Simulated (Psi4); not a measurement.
**CCSD(T)/heavy-aug-cc-pVDZ (sweep point 3) run of BH5S (SMILES [BH3-][SH2+])**

What is the vertical ionisation energy of BH5S at CCSD(T)/heavy-aug-cc-pVDZ (sweep point 3)? 

The calculation is run with Psi4 1.11.

**1. The system as given**

BH5S has 7 atoms, charge 0, and is taken as a singlet. SMILES: `[BH3-][SH2+]`. The coordinates come from a PBE0-D4/def2-TZVP relaxation.

Bond lengths: B1–S2 1.975 Å, B1–H3 1.207 Å, B1–H4 1.203 Å, B1–H5 1.207 Å, S2–H6 1.346 Å, S2–H7 1.346 Å. Angles: B1–S2–H6 103.7°, B1–S2–H7 103.7°, S2–B1–H3 100.3°, S2–B1–H4 107.0°, S2–B1–H5 100.3°, H6–S2–H7 92.5°, H3–B1–H4 116.2°, H3–B1–H5 113.7°, H4–B1–H5 116.2°.

**2. The energy at CCSD(T)/heavy-aug-cc-pVDZ (sweep point 3)**

Contents of run.py:

```python
import psi4

psi4.set_memory('1600 MB')
psi4.set_num_threads(1)
psi4.set_output_file('output.dat', False)

geom = psi4.geometry("""
B     -0.99324005    -0.87210861    -0.95298888
S      1.07449827     1.84739626     0.54972133
H     -3.06740345     0.06878603    -0.81541682
H     -0.65082168    -2.73556754     0.30178926
H     -0.14248535    -0.91103696    -3.06986009
H      0.54046167     1.70793447     3.03282146
H      3.35501976     0.76628394     0.86719532
units bohr
symmetry c1
""")

options = {'basis': 'heavy-aug-cc-pVDZ', 'puream': True, 'scf_type': 'pk', 'num_frozen_docc': 6}
psi4.set_options(options)

E = psi4.energy('ccsd(t)')
print(f'total energy {E:.8f} hartree = {E * 27.211386:.5f} eV')
for k, v in sorted(psi4.core.scalar_variables().items()):
    print(f'{k:45s} {v:18.10f}')
```

On the command line:

```bash
$ python run.py
```

output.dat (excerpt; [...] marks lines left out):

```text
[...]
  Running in c1 symmetry.
[...]
  Nuclear repulsion =   54.745215378025932
[...]
  Multiplicity = 1
[...]
  Nalpha       = 13
  Nbeta        = 13
[...]
    Number of basis functions: 75
[...]
   @RHF iter   1:  -425.00220164646475   -3.41966e-01   4.05168e-03 ADIIS/DIIS
[...]
   @RHF iter  11:  -425.08804896606983   -1.42109e-12   2.69334e-09 DIIS
[...]
    Orbital Energies [Eh]
    ---------------------
    Doubly Occupied:
       1A    -92.034401     2A     -9.036668     3A     -7.555373
       4A     -6.718339     5A     -6.717600     6A     -6.715569
       7A     -1.054240     8A     -0.704422     9A     -0.641992
      10A     -0.553777    11A     -0.454989    12A     -0.439419
      13A     -0.426750
[...]
  @RHF Final Energy:  -425.08804896606983
   => Energetics <=
    Nuclear Repulsion Energy =             54.7452153780259323
    One-Electron Energy =                -693.5594516807769878
    Two-Electron Energy =                 213.7261873366811642
    Total Energy =                       -425.0880489660698913
[...]
 Multipole Moments:
 ------------------------------------------------------------------------------------
     Multipole            Electronic (a.u.)      Nuclear  (a.u.)        Total (a.u.)
 ------------------------------------------------------------------------------------
 L = 1.  Multiply by 2.5417464519 to convert [e a0] to [Debye]
 Dipole X            :          1.4254898           -0.4383346            0.9871552
 Dipole Y            :          2.8226607           -2.0850382            0.7376224
 Dipole Z            :          0.6223745            0.3388852            0.9612596
 Magnitude           :                                                    1.5628763
[...]
      * MP2 total energy                      = -425.354785258977131
[...]
      * CCSD total energy                     = -425.397470591760737
[...]
      * CCSD(T) total energy                  = -425.406019340785576
```

Standard output:

```text
total energy -425.40601934 hartree = -11575.88740 eV
(T) CORRECTION ENERGY                              -0.0085487490
CC D1 DIAGNOSTIC                                    0.0193526806
CC D2 DIAGNOSTIC                                    0.1531053872
CC NEW D1 DIAGNOSTIC                                0.0193526806
CC T1 DIAGNOSTIC                                    0.0100867213
CCSD CORRELATION ENERGY                            -0.3094216257
CCSD DOUBLES ENERGY                                -0.3094216257
CCSD ITERATIONS                                    13.0000000000
CCSD OPPOSITE-SPIN CORRELATION ENERGY              -0.2567926552
CCSD SAME-SPIN CORRELATION ENERGY                  -0.0526289705
CCSD SINGLES ENERGY                                 0.0000000000
CCSD TOTAL ENERGY                                -425.3974705918
CCSD(T) CORRELATION ENERGY                         -0.3179703747
CCSD(T) TOTAL ENERGY                             -425.4060193408
CURRENT CORRELATION ENERGY                         -0.3179703747
CURRENT ENERGY                                   -425.4060193408
CURRENT REFERENCE ENERGY                         -425.0880489661
DD SOLVATION ENERGY                                 0.0000000000
HF KINETIC ENERGY                                 425.0539482003
HF POTENTIAL ENERGY                              -850.1419971663
HF TOTAL ENERGY                                  -425.0880489661
HF VIRIAL RATIO                                     2.0000802269
MP2 CORRELATION ENERGY                             -0.2667362929
MP2 DOUBLES ENERGY                                 -0.2667362929
MP2 OPPOSITE-SPIN CORRELATION ENERGY               -0.2140629186
MP2 SAME-SPIN CORRELATION ENERGY                   -0.0526733743
MP2 SINGLES ENERGY                                 -0.0000000000
MP2 TOTAL ENERGY                                 -425.3547852590
NUCLEAR REPULSION ENERGY                           54.7452153780
ONE-ELECTRON ENERGY                              -693.5594516808
PCM POLARIZATION ENERGY                             0.0000000000
PE ENERGY                                           0.0000000000
SCF ITERATION ENERGY                             -425.0880489661
SCF ITERATIONS                                     11.0000000000
SCF TOTAL ENERGY                                 -425.0880489661
TWO-ELECTRON ENERGY                               213.7261873367
```

It took 13 s on 1 thread of Intel Xeon Platinum 8259CL at 2.50GHz (Skylake/Cascade Lake), shared host; peak memory 0.46 GiB.

**3. The doublet cation, same level**

Contents of calc.py:

```python
import psi4

psi4.set_memory('1600 MB')
psi4.set_num_threads(1)
psi4.core.set_output_file('bh5s.out', False)

molecule = psi4.geometry("""
1 2
B     -0.99324005    -0.87210861    -0.95298888
S      1.07449827     1.84739626     0.54972133
H     -3.06740345     0.06878603    -0.81541682
H     -0.65082168    -2.73556754     0.30178926
H     -0.14248535    -0.91103696    -3.06986009
H      0.54046167     1.70793447     3.03282146
H      3.35501976     0.76628394     0.86719532
units au
symmetry c1
""")

psi4.set_options({
    'basis': 'heavy-aug-cc-pVDZ',
    'reference': 'uhf',
    'puream': True,
    'scf_type': 'pk',
    'num_frozen_docc': 6,
    'maxiter': 150,
})

e, wfn = psi4.energy('ccsd(t)', return_wfn=True)
print('E =', round(e, 9))
```

On the command line:

```bash
$ python calc.py
```

bh5s.out (excerpt; [...] marks lines left out):

```text
[...]
  Running in c1 symmetry.
[...]
  Nuclear repulsion =   54.745215378025932
[...]
  Multiplicity = 2
[...]
  Nalpha       = 13
  Nbeta        = 12
[...]
    Number of basis functions: 75
[...]
   @UHF iter   1:  -424.57846914221778    8.17661e-02   4.47972e-03 ADIIS/DIIS
[...]
   @UHF iter  24:  -424.70847210401496   -1.81331e-11   5.30922e-09 DIIS
[...]
   @S^2 Observed:                7.639492475E-01
[...]
    Orbital Energies [Eh]
    ---------------------
    Alpha Occupied:
       1A    -92.269030     2A     -9.270213     3A     -7.871210
       4A     -6.951608     5A     -6.951087     6A     -6.950409
       7A     -1.286915     8A     -1.043671     9A     -0.866267
      10A     -0.861001    11A     -0.742976    12A     -0.718616
      13A     -0.703819
    Alpha Virtual:
      14A     -0.113296    15A     -0.084652    16A     -0.077299
      17A     -0.064544    18A     -0.061276    19A     -0.044029
      20A     -0.020986    21A     -0.019011    22A     -0.006223
      23A      0.008558    24A      0.015245    25A      0.015665
[...]
  @UHF Final Energy:  -424.70847210401496
   => Energetics <=
    Nuclear Repulsion Energy =             54.7452153780259323
    One-Electron Energy =                -686.9656531908505031
    Two-Electron Energy =                 207.5119657088096119
    Total Energy =                       -424.7084721040149589
  UHF NO Occupations:
  HONO-2 :   11  A 1.9985850
  HONO-1 :   12  A 1.9950775
[...]
 Multipole Moments:
 ------------------------------------------------------------------------------------
     Multipole            Electronic (a.u.)      Nuclear  (a.u.)        Total (a.u.)
 ------------------------------------------------------------------------------------
 L = 1.  Multiply by 2.5417464519 to convert [e a0] to [Debye]
 Dipole X            :          0.5881035           -0.4383346            0.1497688
 Dipole Y            :          1.1336630           -2.0850382           -0.9513752
 Dipole Z            :          0.2694310            0.3388852            0.6083161
 Magnitude           :                                                    1.1391198
[...]
      * MP2 total energy                      = -424.951032564194577
[...]
      * CCSD total energy                     = -424.994297419206873
[...]
      * CCSD(T) total energy                     = -425.003765511945062
```

On the terminal:

```text
E = -425.003765512
```

It took 34 s on 1 thread of Intel Xeon Platinum 8259CL at 2.50GHz (Skylake/Cascade Lake), shared host; peak memory 0.49 GiB.

**4. Outcome**

Level: CCSD(T)/heavy-aug-cc-pVDZ (sweep point 3), 6 core orbitals frozen.

| quantity | value |
| --- | --- |
| singlet BH5S: total energy | -425.40602 Eh |
| singlet BH5S: HOMO energy (Hartree–Fock orbitals) | -11.61 eV |
| singlet BH5S: LUMO energy (Hartree–Fock orbitals) | 1.02 eV |
| singlet BH5S: HOMO–LUMO gap (Hartree–Fock orbitals) | 12.63 eV |
| singlet BH5S: correlation energy (6 core orbitals frozen) | -318.0 mEh |
| singlet BH5S: (T) correction | -8.55 mEh |
| singlet BH5S: T1 diagnostic | 0.010 |
| doublet cation: total energy | -425.00377 Eh |
| doublet cation: HOMO energy (Hartree–Fock orbitals) (highest over α and β) | -18.49 eV |
| doublet cation: LUMO energy (Hartree–Fock orbitals) (lowest over α and β) | -9.00 eV |
| doublet cation: correlation energy (6 core orbitals frozen) | -295.3 mEh |
| doublet cation: (T) correction | -9.47 mEh |
| doublet cation: ⟨S²⟩ of the reference determinant | 0.764 |
| doublet cation: T1 diagnostic | 0.044 |
| vertical ionisation energy (to the doublet cation) | 10.946 eV |

In words: Removing an electron at fixed nuclei costs 10.95 eV (1056 kJ/mol). The triples (singlet BH5S) make up 2.7 % of the correlation energy. The triples (doublet cation) make up 3.2 % of the correlation energy.
